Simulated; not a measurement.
```yaml
crystal:
  periodic: [true, true, true]
  atoms:
    - {symbol: C, position_ang: [1.176354, -1.464437, -0.368292]}
    - {symbol: C, position_ang: [0.817460, -0.384964, -0.407463]}
    - {symbol: S, position_ang: [-0.309684, 0.734521, -0.129912]}
    - {symbol: O, position_ang: [-0.795327, 1.006688, -1.250185]}
    - {symbol: O, position_ang: [0.112041, 1.743988, 1.059930]}
    - {symbol: O, position_ang: [-1.706012, -0.193078, 0.841214]}
    - {symbol: H, position_ang: [2.534897, -2.035136, -0.989620]}
    - {symbol: H, position_ang: [-1.479805, 0.089976, 1.286545]}
basis:
  gaussian: {orbitals: cc-pVTZ-DK}
hamiltonian: {xc: {name: wB97}}
scf: {lower_state_search: full}
output: {forces: true}
```

```sh
$ dft run in.yaml --threads 4 --pin off --events-out ev --progress --plain --max-ram 10444MiB
```

Output, abridged:

```
Error: YAML parse error: error: line 2 column 3: crystal: missing field `lattice` (a structure is typed as `lattice` and `atoms`, a molecule's as `atoms` in Å alone, or read from a run's directory, `checkpoint`)
 --> <input>:2:3
1 | crystal:
2 |   periodic: [true, true, true]
3 |   atoms:
4 |     - {symbol: C, position_ang: [1.176354, -1.464437, -0.368292]}
```

In this input the molecule is marked periodic without a cell. The input was rejected before any iteration.
